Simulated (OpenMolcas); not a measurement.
**[AlH3]− (SMILES [AlH3-]): a chain of runs**

Wanted: a single-point energy (ROHF/pcseg-0), then the energy (FCI/pcseg-0) of [AlH3]−. 

Program for the calculation: OpenMolcas 26.06.

## (1) The structure to begin with

[AlH3]− has 4 atoms, charge -1, and is taken as a doublet. As SMILES, `[AlH3-]`. The Al1–H4 distance was set to 2.949 Å, away from the relaxed value. At this shape a bond of the SMILES string is far longer than usual.

Bond lengths: Al1–H2 1.684 Å, Al1–H3 1.685 Å. Angles: H2–Al1–H3 101.1°.

## (2) The energy at ROHF/pcseg-0 (run 1)

Input file step1.inp:

```
&GATEWAY
  BasLib = $CurrDir
  Coord
  4
  bohr
  Al    -2.00557389     2.25074318     0.35539890
  H     -0.80941505     2.81524217     3.24989241
  H     -4.25255274     0.09794828     1.03146732
  H      1.96389788    -0.99316446    -1.82866907
  Basis = pcseg-0
  Group = NoSym

&SEWARD

&SCF
  UHF
  Charge = -1
  Spin = 2
  PrOrbitals = 1 1

&RASSCF
  FileOrb = $Project.UnaOrb
  Spin = 2
  Nactel = 1 0 0
  Inactive = 8
  Ras2 = 1
  OutOrbitals = Canonical
  OrbListing = Nothing
```

The basis set pcseg-0 is read from a file made from the Basis Set Exchange's data (not shown).

The run is started by

```console
export MOLCAS_MEM=1860
pymolcas step1.inp > step1.log
```

Output:

```text
--- Start Module: gateway ---
[...]
--- Stop Module: gateway /rc=_RC_ALL_IS_WELL_ ---
[...]
      Basis functions           19
[...]
--- Start Module: scf ---
[...]
       Convergence after  20 Iterations
[...]
::    Total SCF energy                               -243.2216499791
[...]
      Total spin, S                                     0.6131900638
[...]
--- Stop Module: scf /rc=_RC_ALL_IS_WELL_ ---
--- Start Module: rasscf ---
[...]
      Number of active orbitals                  1
[...]
      Spin quantum number                      0.5
[...]
      Active orbitals                            1
[...]
      Number of CSFs                             1
[...]
      Number of root(s) required                 1
[...]
      Convergence after 18 iterations
[...]
      printout of CI-coefficients larger than  0.05 for root  1
      energy=    -243.217856
      conf/sym  1     Coeff  Weight
             1  u   1.00000 1.00000
      Natural orbitals and occupation numbers for root  1
      sym 1:   1.000000
      ************************************************************************************************************************
      *                                                    Final results                                                     *
[...]
::    RASSCF root number  1 Total energy:   -243.21785578
[...]
      Total electronic charge=   17.000000
      Total            charge=   -1.000000
[...]
      Dipole Moment (debye):
      Origin of the operator (angstrom)=   -1.0094    1.1052    0.2127
                   X= -4.7533E+00               Y=  5.1840E+00               Z=  1.0310E+00           Total=  7.1085E+00
      Center of Charge (angstrom)
[...]
--- Stop Module: rasscf /rc=_RC_ALL_IS_WELL_ ---
[...]
```

Run time: 2.3 s. Hardware: 1 thread of Arm Neoverse V2, shared host; peak memory 0.37 GiB.

## (3) The energy at FCI/pcseg-0 (run 2)

Input file step2.inp:

```
* AlH3 full CI

&GATEWAY
 BasLib = $CurrDir
 Coord
 4
 bohr
 Al    -2.00557389     2.25074318     0.35539890
 H     -0.80941505     2.81524217     3.24989241
 H     -4.25255274     0.09794828     1.03146732
 H      1.96389788    -0.99316446    -1.82866907
 Basis = pcseg-0
 Group = NoSym

&SEWARD

&RASSCF
 FileOrb = $CurrDir/step1.RasOrb
 Spin = 2
 Nactel = 7 0 0
 Inactive = 5
 Ras2 = 14
 CIRoot = 3 3 1
 OrbListing = Nothing
 CIOnly
```

The basis set pcseg-0 is read from a file made from the Basis Set Exchange's data (not shown).

The run is started by

```console
export MOLCAS_MEM=1860
pymolcas step2.inp > step2.log
```

Output:

```text
--- Start Module: gateway ---
[...]
--- Stop Module: gateway /rc=_RC_ALL_IS_WELL_ ---
--- Start Module: seward ---
[...]
      Basis functions           19
--- Stop Module: seward /rc=_RC_ALL_IS_WELL_ ---
--- Start Module: rasscf ---
[...]
      Number of active orbitals                 14
[...]
      Spin quantum number                      0.5
[...]
      Active orbitals                           14
[...]
      Number of CSFs                        182182
[...]
      Number of root(s) required                 3
[...]
      printout of CI-coefficients larger than  0.05 for root  1
      energy=    -243.291032
      conf/sym  11111111111111     Coeff  Weight
             1  222u0000000000  -0.93676 0.87752
             2  22u20000000000   0.08815 0.00777
             6  22udu000000000  -0.06820 0.00465
             9  2202u000000000  -0.10629 0.01130
            15  22uud000000000   0.09043 0.00818
            24  220u2000000000  -0.14913 0.02224
[...]
      Natural orbitals and occupation numbers for root  1
      sym 1:   1.970314   1.959579   1.877503   1.007315   0.108668   0.027838   0.028557   0.005561   0.004741   0.004071
               0.000703   0.002231   0.001704   0.001217
      Natural orbitals and occupation numbers for root  2
      sym 1:   1.971058   1.963589   1.023102   1.736468   0.213363   0.038939   0.029238   0.007820   0.002378   0.004602
               0.001077   0.001562   0.006407   0.000397
      Natural orbitals and occupation numbers for root  3
      sym 1:   1.953454   1.949748   1.486876   0.632563   0.873151   0.030056   0.040251   0.016813   0.004397   0.002717
               0.002967   0.004533   0.001306   0.001168
[...]
::    RASSCF root number  1 Total energy:   -243.29103225
::    RASSCF root number  2 Total energy:   -243.23979329
::    RASSCF root number  3 Total energy:   -243.19134788
[...]
      Total electronic charge=   17.000000
      Total            charge=   -1.000000
[...]
      Dipole Moment (debye):
      Origin of the operator (angstrom)=   -1.0094    1.1052    0.2127
                   X= -1.2836E+00               Y=  1.9505E+00               Z= -3.9231E-01           Total=  2.3677E+00
      Center of Charge (angstrom)
[...]
--- Stop Module: rasscf /rc=_RC_ALL_IS_WELL_ ---
[...]
```

Run time: 12 s. Hardware: 1 thread of Arm Neoverse V2, shared host; peak memory 0.37 GiB.

The roots found:

```tsv
excited state	energy (eV)
1	1.394
2	2.713
```

## (4) What came out

```
                                                             quantity          value
                                    run 1, ROHF/pcseg-0: total energy  -243.21786 Eh
                                     run 2, FCI/pcseg-0: total energy  -243.29103 Eh
run 2, FCI/pcseg-0: lowest excitation energy within this active space        1.39 eV
```

For an anion, states without diffuse functions may be basis-held continuum.
